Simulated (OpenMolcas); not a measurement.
**HF/def2-SVPD (Cholesky decomposition) run of C4H9Cl (2-chlorobutane)**

What is the energy change on altering one bond length of C4H9Cl (2-chlorobutane) at HF/def2-SVPD (Cholesky decomposition)? 

The calculation is run with OpenMolcas 26.06.

### 1 The molecule

C4H9Cl: 14 atoms, total charge 0, spin state singlet. As SMILES, `CCC(C)Cl`. The shape is that of a GFN2-xTB optimisation. This is one conformer, not always the lowest.

Bond lengths: C1–C2 1.523 Å, C2–C3 1.523 Å, C3–C4 1.518 Å, C3–Cl5 1.799 Å, C1–H6 1.087 Å, C1–H7 1.087 Å, C1–H8 1.088 Å, C2–H9 1.093 Å, C2–H10 1.092 Å, C3–H11 1.094 Å, C4–H12 1.088 Å, C4–H13 1.088 Å, C4–H14 1.087 Å. Some angles: C1–C2–C3 112.8°, C2–C3–C4 112.7°, C2–C3–Cl5 109.3°, C4–C3–Cl5 108.4°, C1–C2–H9 109.5°, C1–C2–H10 109.7°, C3–C2–H9 107.7°, C3–C2–H10 109.1°, C2–C1–H6 110.3°, C2–C1–H7 110.4°.

### 2 A single-point energy at HF/def2-SVPD (Cholesky decomposition)

Input file coord.xyz:

```xyz
14

C     -0.902700     1.686170     0.349510
C      0.166150     0.606600     0.461880
C     -0.128070    -0.607190    -0.410340
C      0.874490    -1.729660    -0.208510
Cl    -0.094330    -0.119140    -2.141130
H     -0.652120     2.532030     0.984580
H     -0.981940     2.036510    -0.676260
H     -1.872040     1.298560     0.656850
H      0.231020     0.264090     1.497750
H      1.137660     1.019330     0.182500
H     -1.146150    -0.964380    -0.231920
H      0.827540    -2.082840     0.819770
H      1.883180    -1.377410    -0.412030
H      0.657300    -2.562680    -0.872650
```

Input file job.inp:

```
* C4H9Cl Hartree-Fock
&gateway
baslib=$CurrDir
coord=coord.xyz
basis=def2-SVPD
group=NoSym
&seward
low
&scf
prorbitals=0
```

The basis set def2-SVPD is read from a file made from the Basis Set Exchange's data (not shown).

On the command line:

```console
$ export MOLCAS_MEM=1860
$ pymolcas job.inp > job.log
```

What it wrote:

```text
--- Start Module: gateway ---
[...]
--- Stop Module: gateway /rc=_RC_ALL_IS_WELL_ ---
--- Start Module: seward ---
[...]
      Basis functions          179
--- Stop Module: seward /rc=_RC_ALL_IS_WELL_ ---
[...]
--- Start Module: scf ---
[...]
       Convergence after  11 Iterations
[...]
::    Total SCF energy                               -615.9767488954
[...]
      Total spin, S                                     0.0000000000
[...]
      Total electronic charge=   50.000000
      Total            charge=   -0.000000
[...]
      Dipole Moment (debye):
      Origin of the operator (angstrom)=   -0.0336   -0.0492   -0.7670
                   X=  8.1457E-02               Y= -5.0829E-01               Z=  2.2979E+00           Total=  2.3548E+00
      Quadrupole Moment (debye*angstrom):
[...]
--- Stop Module: scf /rc=_RC_ALL_IS_WELL_ ---
[...]
```

Wall time 23 s (1 thread of Arm Neoverse V2, shared host); peak memory 0.12 GiB.

### 3 The distorted shape, same level

Input file coord.xyz:

```xyz
14

C     -0.832277     2.215927    -1.192873
C      0.236573     1.136357    -1.080503
C     -0.057647    -0.077433    -1.952723
C      0.944913    -1.199903    -1.750893
Cl    -0.023907     0.410617    -3.683513
H     -0.581697     3.061787    -0.557803
H     -0.911517     2.566267    -2.218643
H     -1.801617     1.828317    -0.885533
H      0.301443     0.793847    -0.044633
H      1.208083     1.549087    -1.359883
H     -1.075727    -0.434623    -1.774303
H      0.827540    -2.082840     0.819770
H      1.953603    -0.847653    -1.954413
H      0.727723    -2.032923    -2.415033
```

Input file job.inp:

```
&GATEWAY
  BasLib
  $CurrDir
  Coord
  coord.xyz
  Basis
  def2-SVPD
  Group
  NoSym

&SEWARD
  Low

&SCF
  PrOrbitals
  0
```

The basis set def2-SVPD is read from a file made from the Basis Set Exchange's data (not shown).

On the command line:

```console
$ export MOLCAS_MEM=1860
$ pymolcas job.inp > job.log
```

What it wrote:

```text
--- Start Module: gateway ---
[...]
--- Stop Module: gateway /rc=_RC_ALL_IS_WELL_ ---
--- Start Module: seward ---
[...]
      Basis functions          179
--- Stop Module: seward /rc=_RC_ALL_IS_WELL_ ---
[...]
--- Start Module: scf ---
[...]
       Convergence after  13 Iterations
[...]
::    Total SCF energy                               -615.7392295667
[...]
      Total spin, S                                     0.0000000000
[...]
      Total electronic charge=   50.000000
      Total            charge=   -0.000000
[...]
      Dipole Moment (debye):
      Origin of the operator (angstrom)=    0.0360    0.4747   -2.2925
                   X= -1.5445E-01               Y=  1.0600E+00               Z= -8.3686E-01           Total=  1.3594E+00
      Quadrupole Moment (debye*angstrom):
[...]
--- Stop Module: scf /rc=_RC_ALL_IS_WELL_ ---
[...]
```

Run time: 25 s. Hardware: 1 thread of Arm Neoverse V2, shared host; peak memory 0.12 GiB.

### 4 Outcome

At HF/def2-SVPD (Cholesky decomposition):

| quantity | value |
| --- | --- |
| first shape: total energy | -615.97675 Eh |
| first shape: dipole moment | 2.35 D |
| first shape: HOMO energy | -11.61 eV |
| first shape: LUMO energy | 2.70 eV |
| first shape: HOMO–LUMO gap | 14.31 eV |
| distorted shape: total energy | -615.73923 Eh |
| distorted shape: dipole moment | 1.36 D |
| distorted shape: HOMO energy | -8.54 eV |
| distorted shape: LUMO energy | -0.72 eV |
| distorted shape: HOMO–LUMO gap | 7.82 eV |
| energy change with the C4–H12 bond stretched from 1.088 to 2.721 Å | 6.463 eV |

What this shows: One bond (distorted shape) is far stretched, which a spin-restricted single reference describes badly; a broken-symmetry solution may lie lower. With the C4–H12 bond stretched from 1.088 to 2.721 Å the energy rises by 6.46 eV (149 kcal/mol). The first shape isn't relaxed at this level, so the change isn't measured from a minimum. A restricted reference can't describe the breaking bond well at this length.
